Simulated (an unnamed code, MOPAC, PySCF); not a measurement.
Complex: H2O (SMILES O) (first 3 atoms) with CH4O (SMILES CO); geometry from B3LYP-D3(BJ)/def2-TZVP, rigid monomers moved along the line of their centres of mass till O1···H9 is 2.68 Å.
(charge 0, multiplicity 1):
```xyz
9

O      0.14488    -0.00836    -0.15267
H     -0.32317    -0.70631    -0.62398
H     -0.14575     0.81884    -0.55223
C      0.64143    -0.28735     4.20625
O     -0.52482    -0.09921     3.42799
H      1.14343    -1.23679     3.98220
H      0.33768    -0.30301     5.25338
H      1.36689     0.52483     4.07329
H     -0.27154    -0.08473     2.49247
```

Counterpoise-corrected where a basis set is named; no monomer relaxation. Rows marked so take none.

Correlated levels freeze the cores. Rows in 3-21G carry no dispersion term and start afresh at each structure. The state reached by PM6, PM7 isn't checked; PM7 holds dispersion and hydrogen-bond terms.

Programs: the unnamed code with Gaussian orbitals; MOPAC for PM6, PM7 (differences of heats of formation); PySCF for 3-21G rows, the dispersion terms.

```csv
level,interaction energy (kcal/mol)
PM6,-1.88
PM7,-3.26
PBE/def2-TZVPPD,-2.86
B3LYP/3-21G (no counterpoise),…
B3LYP-D3(BJ)/def2-TZVPPD,-2.98
wB97X-V/def2-TZVPPD,-3.01
MP2/aug-cc-pVDZ,-2.87
MP2/aug-cc-pVTZ,-2.90
CCSD(T)/aug-cc-pVDZ,-2.89
```

Task: Some entries are withheld; supply them.

Result: 
- B3LYP/3-21G (no counterpoise), interaction energy (kcal/mol): -6.09
